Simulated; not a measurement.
Cs2AgBiBr6 (Fm-3m, No. 225), treated with PBE-D4 (plane waves, PAW).

Settings: plane-wave cutoff 500 eV, 6×6×6 k mesh, gaussian smearing 0.02 eV, no spin polarisation, scalar-relativistic PAW data made under PBE.

Cell (relaxed at this level; an interatomic distance lies near a switch of the D4 dispersion term, which can move the cell):

Space group Fm-3m (No. 225); a = b = c = 11.3202 Å, α = β = γ = 90.00°

| atom | site | symmetry | x | y | z |
|---|---|---|---|---|---|
| Cs | 8c | -43m | 0.2500 | 0.2500 | 0.2500 |
| Ag | 4b | m-3m | 0.5000 | 0.5000 | 0.5000 |
| Bi | 4a | m-3m | 0.0000 | 0.0000 | 0.0000 |
| Br | 24e | 4m.m | 0.0000 | 0.0000 | 0.2526 |
(The calculation used a cell of 10 atoms; values per cell refer to that cell.)

Q: Give the computed band gap.

A: 
- band gap = 1.25 eV (on the SCF k mesh)

Spin–orbit coupling is not included; with these elements it can move the gap by several tenths of an eV or more.

The computed numbers hold no vibrational or temperature effects.

It cost around 2.4 core-minutes (rough) of CPU time.

The program is a quantum-chemistry and plane-wave code.
